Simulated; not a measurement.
The first iterations of a band of CH5B (7 atoms, charge 0, multiplicity 1).

All numbers below come from an electronic-structure code, RKS B3LYP-D4/def2-SVP.

```json
{"movable images": "7", "climbing image": "yes", "spring": "5.0 eV/Å²", "optimiser": "quadratic models (default)", "start path": "through a guess of the saddle point", "force threshold": "0.05 eV/Å", "iteration limit": "60", "end points": "relaxed"}
```

Initial state:

```xyz
7
Properties=species:S:1:pos:R:3
B 0.255 0.008 0.354
H -0.033 -0.140 1.521
C 1.750 0.065 -0.080
H 2.079 -0.998 -0.065
H 1.943 0.445 -1.094
H 2.403 0.573 0.649
H -0.647 0.048 -0.450
```

Final state:

```xyz
7
Properties=species:S:1:pos:R:3
B -1.134 0.045 0.458
H 1.095 0.240 0.879
C 1.957 0.062 0.208
H 1.993 -0.997 -0.081
H 1.867 0.689 -0.691
H 2.872 0.330 0.755
H -0.898 -0.368 -0.693
```

| iteration | highest image above the first end (eV) | largest band force component (eV/Å) |
| --- | --- | --- |
| 1 | 6.208 | 10.123 |
| 2 | 4.526 | 3.760 |
| 3 | 4.390 | 3.060 |
| 4 | 4.256 | 1.449 |
| 5 | 4.217 | 0.813 |

Task: Does the band converge within its limit, and where does its top end?

Result: The run converged. It ended after 17 iterations with the highest image 4.201 eV above the first end. Neighbouring images differ by up to 2.2 eV, so the band resolves the path poorly. A vibrational analysis at the climbing image gives one clearly imaginary mode, 981i cm⁻¹: a first-order saddle point. The orbitals stay closed-shell, which can raise the energy where a bond breaks towards radicals; this wasn't checked here.

The run took 100 s on 1 thread of Arm Neoverse V2, on a shared host, peak memory 0.097 GiB.
